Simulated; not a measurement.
Results of PBE (PAW) for chalcopyrite CdSnP2.

Numerical settings: plane-wave cutoff 520 eV, 8×8×8 k mesh, Fermi–Dirac smearing 0.01 eV, scalar-relativistic PAW data made under PBE.

Energies at three volumes about the minimum:

| V (Å³/atom) | E − E_lowest (meV/atom) |
|---|---|
| 25.663 | 1.95 |
| 26.187 | 0.00 |
| 26.711 | 1.79 |

### Question
Fit a parabola by hand: where is the minimum, and what is the bulk modulus?

### Answer
Slopes: (0.00 − 1.95)/(26.187 − 25.663) = -3.721 and (1.79 − 0.00)/(26.711 − 26.187) = 3.416 meV/Å³. Curvature E″ = 2 × (3.416 − (-3.721))/(26.711 − 25.663) = 13.620 meV/Å⁶. From the middle of the first interval, the slope vanishes at V0 = 25.9250 − (-3.721)/13.620 = 26.198 Å³/atom. B = V0 E″ = 26.198 × 13.620 meV/Å³ × 0.1602 GPa per meV/Å³ = 57.2 GPa. The full Birch–Murnaghan fit to all volumes gives V0 = 26.188 Å³/atom and B0 = 57.1 GPa.

Shape and atoms are relaxed at each volume.

Note: the relaxation could not lower the start's symmetry, so the cell can be a saddle point above a distorted one.
